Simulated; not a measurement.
# Correcting a cheap level on fluorocarbon molecules

The dipole moment in D of 6 fluorocarbon molecules: x at wB97M-V/def2-TZVPP, y as measured (NIST CCCBDB). Shapes, held fixed at every level: PBE0-D4/def2-TZVP. Programs: an electronic-structure code.

| molecule | x (D) | y (D) |
| --- | --- | --- |
| C2H2F2 (vinylidene fluoride) | 1.14 | 1.38 |
| C2HF3 (trifluoroethylene) | 1.22 | 1.40 |
| CHF3 (trifluoromethane) | 1.56 | ? |
| CH2F2 (difluoromethane) | 1.86 | 1.97 |
| C2H4F2 (1,1-difluoroethane) | 2.19 | 2.27 |
| C2H3F3 (1,1,1-trifluoroethane) | 2.28 | 2.32 |

Problem. Fit y = c + s·x to the known rows and predict y for CHF3.

Solution. 
1. Means of the 5 rows: x = 1.7380, y = 1.868.
2. Σ(Δx)² = 1.1389, Σ(Δx·Δy) = 0.97338, so the slope is 0.97338/1.1389 = 0.85467.
3. Intercept: 1.868 − (0.85467) × 1.7380 = 0.383. The largest residual of the fit is 0.025.
4. CHF3: 0.383 + 0.85467 × 1.56 = 1.72 D.

The measured value is 1.65 D, so the prediction is off by +0.07 D, more than the largest residual. Uncorrected, wB97M-V/def2-TZVPP misses it by -0.09 D, and the other rows by 0.13 on average. The line overshoots: the miss goes from -0.09 to +0.07. Left out in turn, the other rows are missed by 0.03 D on average, so much of the error is systematic among these molecules. The tabulated value of C2HF3 is in doubt (older tables, estimates, or at odds with other calculations) and kept here.

Run times: 6 timed runs behind this (wB97M-V/def2-TZVPP single point; inputs of 5 to 8 atoms) took 1.6 to 9 s of wall time each (median 4.3 s), on 2 to 4 threads of Arm Neoverse V2 (where recorded). Some hosts were shared with other jobs. The program was a development build.
